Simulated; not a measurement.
**How far each method lies from UCCSDT(Q) for HB–O–Si, triplet**

Geometry: a point of a stretch scan, not a stationary point.

```xyz
4

B     0.0000   -0.2987    1.1217
O     0.0000   -0.1807   -0.1742
Si    0.0000   -0.0876   -2.8946
H     0.0000    0.5670    1.9471
```

Basis cc-pVDZ. Correlated methods freeze the noble-gas cores, which leaves 14 electrons in 44 orbitals. Prefix R: restricted or restricted open-shell reference; prefix U: unrestricted. Active spaces: pair = (4e, 4o) about the gap.

Full CI isn't at hand for all of this; UCCSDT(Q) serves as the reference, and is uncertain by about the last step of the cluster series. The frozen core follows each run's orbitals, which can shift R against U totals by a few meV.

For open shells CISD is restricted-active-space CI with the open shells as a complete middle space.

```
UHF ⟨S²⟩                          : 2.100
T1 diagnostic (RCCSD)             : 0.0302
largest doubles amplitude (RCCSD) : 0.094
T1 diagnostic (UCCSD)             : 0.0389
```

Task: From what is known of these methods and the diagnostics, rank them by the size of their error in total energy against UCCSDT(Q) in cc-pVDZ, smallest first (an estimate: the text doesn't fix the numbers).
A. RCCSDT
B. MRCISD (pair space)
C. RMP2
D. CASSCF (pair space)
E. CISD

Result: A (1.70 mEh), C (39.10 mEh), B (48.03 mEh), E (55.82 mEh), D (341.27 mEh).

All errors are against UCCSDT(Q) in cc-pVDZ. Within each family the higher level lies nearer, as is usual though not guaranteed.

Cost: 18 timed runs behind this (inputs of 4 atoms) took 2.9 s to 6.2 min of wall time each (median 13 s), on one thread of Intel Xeon at 2.5 GHz. Of these: CCSD(T)/cc-pVDZ (2 runs), 45 to 48 s each; CCSDT(Q)/cc-pVDZ (2 runs), 6.1 to 6.2 min each. Launch command: `dft run in.yaml --threads 1 --pin off --events-out ev --progress --plain --max-ram 2393MiB`. This isn't a like-for-like benchmark. The hosts were shared, so the times are rough. The program was a development build.
